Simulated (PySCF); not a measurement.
Ranking problems on computed properties.

All species are isolated and taken at one optimised geometry, non-relativistic unless stated; the electronic structure was computed with PySCF and density fitting.

The conformers computed, where there is a choice (atom-mapped SMILES and torsion angles):
- `[CH3:1][O:2][c:3]1[cH:4][cH:5][c:6]([SH:7])[cH:8][cH:9]1`: C1–O2–C3–C4 -179°, H–S7–C6–C5 180°
- `[CH3:1][O:2][CH2:3][CH:4]([CH3:5])[CH3:6]`: C1–O2–C3–C4 -179°, O2–C3–C4–C5 64°
- `[CH3:1][CH2:2][P@@H:3](=[S:4])[C:5]#[C:6][PH:7][CH3:8]`: C1–C2–P3–S4 178°
- `[CH3:1][CH2:2][CH2:3][O:4][CH2:5][CH3:6]`: C1–C2–C3–O4 180°, C2–C3–O4–C5 180°, C3–O4–C5–C6 180°
- `[CH3:1][S@:2](=[O:3])[c:4]1[cH:5][cH:6][cH:7][cH:8][cH:9]1`: C1–S2–C4–C5 -81°
- `[F:1][c:2]1[cH:3][cH:4][c:5]([PH+:6]2[CH2:7][CH2:8][CH2:9]2)[cH:10][cH:11]1`: C4–C5–P6–C7 125°
- `[CH:1]#[C:2][CH2:3][Si@@:4]([CH3:5])([C:6]#[N:7])[O:8][SiH3:9]`: C2–C3–Si4–C5 60°, C3–Si4–O8–Si9 44°
- `[O:1]=[CH:2][NH:3][C:4]1=[CH:5][SiH2:6][CH:7]=[CH:8][SiH2:9]1`: O1–C2–N3–C4 0°, C2–N3–C4–C5 180°
- `[CH:1]#[C:2][C:3](=[O:4])[C@@H:5]1[CH2:6][SiH2:7][Si@H:8]1[NH2:9]`: C2–C3–C5–C6 -152°, H–N9–Si8–Si7 -105°, H–N9–Si8–Si7 31°
- `[NH2:1][Si@@H:2]([O:3][SiH3:4])[SiH2:5][OH:6]`: N1–Si2–O3–Si4 59°, N1–Si2–Si5–O6 118°, H–N1–Si2–O3 43°, H–N1–Si2–O3 -177°, H–O6–Si5–Si2 57°
- `[CH:1]#[C:2][P@H:3](=[O:4])[CH2:5][CH2:6][P:7]([CH3:8])[CH3:9]`: C2–P3–C5–C6 -37°, P3–C5–C6–P7 -42°, C5–C6–P7–C8 -178°

**Question.** Rank by dipole moment, lowest first (PBE0/pcSseg-1 at GFN2-xTB geometries).
A. `CC[P@@H](=S)C#CPC` (C5H10P2S)
B. `COCC(C)C` (C5H12O)
C. `C=CF` (C2H3F)
D. `COC1=CC=C(S)C=C1` (C7H8OS)

**Answer.** B (1.15 D), C (1.43 D), D (2.67 D), A (3.60 D).

**Question.** By how much do the two ends of that ranking differ?

**Answer.** By 2.45 D, between `CC[P@@H](=S)C#CPC` and `COCC(C)C`.

**Question.** Rank by smallest rotational constant, lowest first (GFN2-xTB).
A. `COCC(C)C` (C5H12O)
B. `C#CC[Si@@](C)(C#N)O[SiH3]` (C5H9NOSi2)
C. `c1cccc([S@@](=O)C)c1` (C7H8OS)
D. `CCCOCC` (C5H12O)
E. `COc1ccc(S)cc1` (C7H8OS)
F. `Fc1ccc([PH+]2CCC2)cc1` ([C9H11FP]+)
G. `C=CF` (C2H3F)
H. `C[C@@H]1[CH][C@H](C#N)C1` (C6H8N) [radical]

**Answer.** F (0.424 GHz), E (0.611 GHz), B (0.663 GHz), C (0.835 GHz), D (1.222 GHz), A (1.615 GHz), H (1.768 GHz), G (9.208 GHz).

**Question.** Rank by HOMO energy, highest first (PBE0/pcSseg-1 at GFN2-xTB geometries).
A. `C1[SiH2]C=C[SiH2]C=1NC=O`
B. `CC[P@@H](=S)C#CPC`
C. `C[S@](=O)C1=CC=CC=C1`
D. `N[Si@@H](O[SiH3])[SiH2]O`
E. `COCC(C)C`
F. `Fc1ccc([PH+]2CCC2)cc1`
G. `COc1ccc(S)cc1`
H. `N[Si@H]1[C@H](C(C#C)=O)C[SiH2]1`

**Answer.** G (-5.91 eV), B (-6.55 eV), C (-6.74 eV), H (-6.84 eV), A (-7.05 eV), D (-7.19 eV), E (-7.30 eV), F (-11.54 eV).

**Question.** By how much do the two ends of that ranking differ?

**Answer.** By 5.63 eV, between `COc1ccc(S)cc1` and `Fc1ccc([PH+]2CCC2)cc1`.

**Question.** Rank by HOMO–LUMO gap, lowest first (PBE0/pcSseg-1 at GFN2-xTB geometries).
A. `COc1ccc(S)cc1` (C7H8OS)
B. `O=CNC1=C[SiH2]C=C[SiH2]1` (C5H9NOSi2)
C. `C#C[P@H](=O)CCP(C)C` (C6H12OP2)
D. `C=CF` (C2H3F)
E. `C#CC[Si@@](C)(C#N)O[SiH3]` (C5H9NOSi2)
F. `C[S@](=O)C1=CC=CC=C1` (C7H8OS)

**Answer.** A (5.53 eV), F (5.94 eV), B (6.09 eV), C (6.29 eV), E (7.39 eV), D (8.12 eV).

Time and hardware: 13 timed runs behind this (inputs of 6 to 22 atoms) needed 2.5 s to 1.9 min of wall time each (median 42 s), on one thread of various Arm Neoverse and Intel Xeon processors (where recorded). Some hosts were shared with other jobs.
